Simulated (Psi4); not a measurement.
C$_{4}$H$_{3}$S (SMILES [c]1cccs1), doublet, at a GFN2-xTB geometry. Base run: R2SCAN/6-31G* (Psi4).

Here is a job for Psi4.
```
memory 2 GB

molecule {
0 2
S    -0.00127787    0.06970181    1.20878531
C    -0.01316788    1.23910850   -0.02540317
C     0.01247167   -1.17275513    0.00395312
C    -0.00754797    0.76302635   -1.27874893
C     0.00761731   -0.66385036   -1.25401862
H     0.02325580   -2.19950722    0.31126409
H    -0.01339697    1.35042145   -2.17665447
H     0.01434834   -1.25931936   -2.14986897
}

set {
  basis 6-31g*
  reference uks
}

energy('r2scan')
print_variables()
```

Each row names what was changed in the base input (with any setting that the change needs).

```json
[
 {"change": "base", "ΔE vs base (eV)": "0.00", "<S^2>": "0.767", "SCF cycles": "13", "dipole (D)": "1.16", "outcome": "converged"},
 {"change": "charge = 1; multiplicity = 3", "ΔE vs base (eV)": "8.78", "<S^2>": "2.029", "SCF cycles": "15", "dipole (D)": "-", "outcome": "converged"},
 {"change": "charge = 0; multiplicity = 6", "ΔE vs base (eV)": "8.97", "<S^2>": "8.771", "SCF cycles": "11", "dipole (D)": "0.88", "outcome": "converged"},
 {"change": "charge = -1; multiplicity = 1", "ΔE vs base (eV)": "(withheld)", "<S^2>": "(withheld)", "SCF cycles": "11", "dipole (D)": "-", "outcome": "converged"},
 {"change": "charge = 2; multiplicity = 2", "ΔE vs base (eV)": "24.86", "<S^2>": "1.821", "SCF cycles": "19", "dipole (D)": "-", "outcome": "converged"},
 {"change": "charge = 1; multiplicity = 1", "ΔE vs base (eV)": "-", "<S^2>": "-", "SCF cycles": "-", "dipole (D)": "-", "outcome": "not converged"},
 {"change": "charge = 0; multiplicity = 4", "ΔE vs base (eV)": "3.65", "<S^2>": "3.769", "SCF cycles": "13", "dipole (D)": "1.84", "outcome": "converged"}
]
```

Q: What belongs in the gaps?

A: 
- charge = -1; multiplicity = 1, ΔE vs base (eV): -0.68
- charge = -1; multiplicity = 1, <S^2>: 0.000

Open shells are given as the SCF converged; they aren't shown to be the lowest states, and a large step between rows can be another state.

All states are at the same geometry, so the differences are vertical. Another spin state of an ion may lie lower. Anions depend strongly on diffuse functions, and one that lies above the neutral species isn't bound at this level. A row whose <S^2> is well above S(S+1) is a mixture of spin states.
